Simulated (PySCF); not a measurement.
C4H4O2.
Cartesian coordinates in Å at the GFN2-xTB level; atoms count from 1:
```xyz
10
C4H4O2 angstrom
O      1.8453    0.8712   -1.3177
C      2.0327    0.4798   -0.2086
O      1.1148   -0.0247    0.6276
C     -0.1600   -0.1126    0.2057
C     -1.0881    0.0472   -0.6886
C     -1.5161   -0.5441    0.6423
H      3.0038    0.4706    0.3116
H     -1.4058    0.3537   -1.6524
H     -1.7459   -1.6016    0.7108
H     -2.0718    0.0652    1.3465
```

Theory: TDDFT wB97X-D/def2-SVPD, vertical, gas phase, core orbitals frozen in the response in PySCF 2.14.0, density-fitted response routines.

Computed states:

| state | E (eV) | f |
| --- | --- | --- |
| S1 | 5.66 | 0.0023 |
| S2 | 5.80 | 0.129 |
| S3 | 7.06 | 0.0020 |
| S4 | 7.26 | 0.0030 |
| S5 | 7.39 | 0.047 |
| S6 | 7.61 | 0.0033 |
| S7 | 7.88 | 0.0080 |
| S8 | 8.14 | 0.032 |

Broadening: Gaussians 0.4 eV wide at half height, area fixed by f = 4.319×10⁻⁹ ∫ε dν̃. The width is an assumption, not a result. The curve ends short of the highest state used, and states not computed would add to its high-energy end.

Task: Give the broadened spectrum and its maxima.

Result: 
E (eV), ε (L mol⁻¹ cm⁻¹) and a bar:
```
     5.06          1 
     5.12          4 
     5.17         11 
     5.23         37 
     5.29        108 
     5.35        285 #
     5.41        666 ##
     5.46       1235 ####
     5.52       2321 ########
     5.58       3868 #############
     5.64       5706 ###################
     5.69       7184 ########################
     5.75       8462 #############################
     5.81       8810 ##############################
     5.87       8104 ############################
     5.92       6877 #######################
     5.98       5039 #################
     6.04       3261 ###########
     6.10       1863 ######
     6.16        940 ###
     6.21        483 ##
     6.27        194 #
     6.33         69 
     6.39         22 
     6.44          8 
     6.50          2 
     6.56          2 
     6.62          5 
     6.67         10 
     6.73         23 
     6.79         48 
     6.85         94 
     6.91        176 #
     6.96        290 #
     7.02        513 ##
     7.08        872 ###
     7.14       1390 #####
     7.19       1925 #######
     7.25       2603 #########
     7.31       3168 ###########
     7.37       3453 ############
     7.42       3408 ############
     7.48       3039 ##########
     7.54       2457 ########
```

Maxima: 214 nm (5.80 eV), ε about 8800, made up of S2 (99%); 168 nm (7.39 eV), ε about 3500, made up of S5 (92%) (ε in L mol⁻¹ cm⁻¹; maxima over ε = 5, shares over 10%).

Task: On this curve, what absorbance would a 10⁻⁵ mol/L sample give at 193 nm over a 1 cm path?

Result: 193 nm is 6.424 eV, where ε is about 11 L mol⁻¹ cm⁻¹, so A = ε c l ≈ 0.00011 (Beer–Lambert, with the gas-phase spectrum and the assumed width).

Task: Coming from long wavelengths, where does ε first pass 100 L mol⁻¹ cm⁻¹?

Result: At about 235 nm (5.29 eV), 0.37 eV below S1.

Task: What would ε be at 5.80 eV, the highest of these maxima, with half the width (0.2 eV)?

Result: About 17500 L mol⁻¹ cm⁻¹ against 8830, a factor of about 1.98; a lone state at its own centre would give exactly 2.

One conformer stands for the species.

Run time: the TDDFT wB97X-D/def2-SVPD run behind this (10 atoms in its input) took 32 s (wall time) on one thread of Intel Xeon at 2.7 GHz, with a peak memory of 0.67 GiB. The host was shared, so the time is rough.
